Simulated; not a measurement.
Reaction (isomerisation): `CC1=C(F)CC1` → `FC1C=CCC1`

Isolated molecules relaxed with PBE0-D4/def2-TZVP; ΔE leaves out vibrations. CCSD(T)/CBS is the MP2 limit (def2-TZVPP, def2-QZVPP) plus CCSD(T) − MP2 in def2-TZVPP, frozen cores. DFT in def2-TZVPP.

CCSD(T)/CBS gives -87.0 kJ/mol.

Q: Another level gave -85.1 kJ/mol. Which?
A. r2SCANh-D4/def2-TZVPP
B. PBE0/def2-TZVPP
C. CCSD(T)/def2-TZVPP
D. PBE-D4/def2-TZVPP

A: C. CCSD(T)/def2-TZVPP -85.1, PBE0 -74.1, r2SCANh-D4 -80.2, PBE-D4 -69.4 kJ/mol.

Largest T1 diagnostic among the species: 0.011.

In def2-TZVPP, CCSD(T) changes the Hartree–Fock value by +6.6 kJ/mol (the triples alone add +1.5 kJ/mol) and MP2 changes it by +9.6 kJ/mol. From PBE to PBE0 (25 % exact exchange), in def2-TZVPP and without D4, ΔE moves by −6.5 kJ/mol. Leaving LDA and LC-ωPBE aside and taking each functional with its dispersion term where it has one, the values, not all of them listed here, spread over 19.5 kJ/mol, from BHLYP-D4 to PBE-D4. LDA lies −5.8 kJ/mol from PBE without D4.

CCSD(T)/CBS has its own doubt, a few kJ/mol and more with outer-core shells, so smaller differences from it don't rank the levels.

Wall times of runs on species here (13 atoms): LC-wPBE/def2-TZVPP single point, 1.7 s; CCSD(T)/def2-TZVPP single point (2 runs), 5.1 to 11 min each. They ran on 4 threads of AMD EPYC 7571 or Arm Neoverse V1 (where recorded). Some hosts were shared with other jobs. The program was a development build.
